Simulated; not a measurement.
Reaction (isomerisation): `C#CSCC` → `C#CCCS`

Calculated with an electronic-structure code (gas phase, PBE0-D4/def2-TZVP geometries, no zero-point term in ΔE). CBS: MP2 limit from def2 TZ/QZ plus the TZ coupled-cluster correction, frozen cores. Functionals use def2-TZVPP. One conformer a species, not always the lowest.

`C#CSCC`:

Cartesian coordinates in Å:
```
C -1.762 1.871 -0.799
C -0.683 1.367 -0.991
S 0.830 0.719 -1.294
C 0.715 -0.853 -0.387
C 0.549 -0.687 1.106
H -2.714 2.316 -0.635
H -0.098 -1.433 -0.826
H 1.654 -1.354 -0.635
H 1.383 -0.130 1.535
H 0.500 -1.666 1.590
H -0.374 -0.150 1.335
```

`C#CCCS`:

```xyz
11

C     0.364    1.572   -1.617
C    -0.058    1.073   -0.610
C    -0.541    0.441    0.605
C     0.186   -0.864    0.919
S    -0.101   -2.177   -0.289
H     0.728    2.026   -2.508
H    -1.614    0.248    0.512
H    -0.409    1.134    1.444
H    -0.182   -1.267    1.865
H     1.257   -0.688    1.027
H     0.371   -1.498   -1.348
```

CCSD(T)/CBS gives -1.8 kcal/mol.

(1) Another level gave +0.5 kcal/mol. Which?
A. HF/def2-TZVPP
B. CCSD(T)/def2-TZVPP
C. PBE0/def2-TZVPP
D. r2SCAN-D4/def2-TZVPP

(2) What do rigid-rotor, harmonic-oscillator terms from PBE0-D4/def2-TZVP frequencies (298.15 K, 1 bar) make of the CCSD(T)/CBS value? (Best estimate.)

Largest T1 diagnostic among the species: 0.012.

Answers

(1) D. r2SCAN-D4 0.5, HF/def2-TZVPP -3.4, CCSD(T)/def2-TZVPP -1.9, PBE0 -0.6 kcal/mol.

(2) The program gave: ΔZPE = -0.7 kcal/mol, ΔH = -2.6 kcal/mol, ΔS = -4 J/(mol·K), ΔG = -2.3 kcal/mol.

From r2SCAN to r2SCAN0 (25 % exact exchange), in def2-TZVPP and without D4, ΔE moves by −1.1 kcal/mol. In def2-TZVPP, CCSD(T) changes the Hartree–Fock value by +1.5 kcal/mol (the triples alone add +0.7 kcal/mol) and MP2 changes it by +2.4 kcal/mol. At CCSD(T), def2-SVP lies −1.5 kcal/mol from the extrapolated value and def2-TZVPP −0.2 kcal/mol.

CCSD(T)/CBS has its own doubt, a few kJ/mol and more with outer-core shells, so smaller differences from it don't rank the levels.

Wall times of runs on species here (11 atoms): PBE0-D4/def2-TZVPP single point (2 runs), 2.5 to 2.9 s each; CCSD(T)/def2-SVP single point (2 runs), 4.2 to 4.3 s each; r2SCAN-D4/def2-TZVPP single point (2 runs), 4.4 to 4.6 s each; PBE0-D4/def2-TZVP relaxation (2 runs), 23 to 28 s each; CCSD(T)/def2-TZVPP single point (2 runs), 2 to 2.2 min each; PBE0-D4/def2-TZVP vibrational analysis (2 runs), 2.4 min each. They ran on 4 threads of Arm Neoverse V1 (where recorded). Some hosts were shared with other jobs. The program was a development build.
